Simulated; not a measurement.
Input (PBE0/def2-TZVP):

Input:
```yaml
crystal:
  periodic: [false, false, false]
  atoms:
    - {symbol: C, position_ang: [0.01969800, -0.00797679, 0.73352803]}
    - {symbol: Cl, position_ang: [-0.01247615, 1.72980929, -0.06722393]}
    - {symbol: Cl, position_ang: [1.49955960, -0.85425955, -0.13592839]}
    - {symbol: Cl, position_ang: [-1.49403568, -0.87273440, -0.05573993]}
basis:
  gaussian:
    orbitals: def2-TZVP
hamiltonian:
  xc: {name: PBE0}
total_charge: -1
```

Output:

```
Functional definition: PBE0
integrals: 0.07 GiB planned
984 factors; their error is unknown
mean field: 0.60 GiB planned
mean field evaluation 1: about -38592.0245 eV, gradient 1.8e1 eV
mean field evaluation 2: about -38591.4955 eV, gradient 2.3e1 eV
mean field evaluation 4: about -38592.7264 eV, gradient 1.4e0 eV
mean field evaluation 8: about -38592.8466 eV, gradient 1.9e-2 eV
mean field evaluation 16: about -38592.8466 eV, gradient 3.5e-5 eV
mean field -38592.84658132 eV, -1418.2609526926 hartree, gradient 3.5e-5 eV, S^2 0.000000; 0 other end points of the search recorded, 0 dependent functions left out
reference -38592.84660500 eV, -1418.2609535627 hartree; 29, 29 occupied and 113, 113 virtual orbitals, 984 factors
Total energy: -38592.84660500 eV, -1418.2609535627 hartree
```

It need not be the lowest isomer of its formula. Whether it binds its extra electron was not tested at this geometry.
